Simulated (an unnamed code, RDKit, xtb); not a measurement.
Species: ozone, O$_{3}$, charge 0, multiplicity 1. SMILES: O=[O+][O-]

Atoms: O1, O2, O3. Bonds: O1-O2, O2-O3.

Optimised bond lengths (Å) and angles (degrees) at several levels: UFF with RDKit; GFN1-xTB with xtb; HF/def2-TZVP with the unnamed code; SVWN5/def2-TZVP with the unnamed code; PBE/def2-TZVP with the unnamed code; PBE0/def2-TZVP with the unnamed code; MP2/def2-TZVP with the unnamed code. The unnamed-code runs use a restricted (closed-shell) reference. UFF treats O1-O2 as a double bond and O2-O3 as a single bond, as in the SMILES, and so makes O2-O3 much longer than the O1-O2 listed; at the other levels the two bonds are equal.

| coordinate | UFF | GFN1-xTB | HF/def2-TZVP | SVWN5/def2-TZVP | PBE/def2-TZVP | PBE0/def2-TZVP | MP2/def2-TZVP |
|---|---|---|---|---|---|---|---|
| O1-O2 | 1.234 | 1.235 | 1.193 | 1.252 | 1.273 | 1.238 | 1.282 |
| O1-O2-O3 | 120.0 | 119.1 | 119.4 | 118.3 | 118.2 | 118.4 | 116.8 |
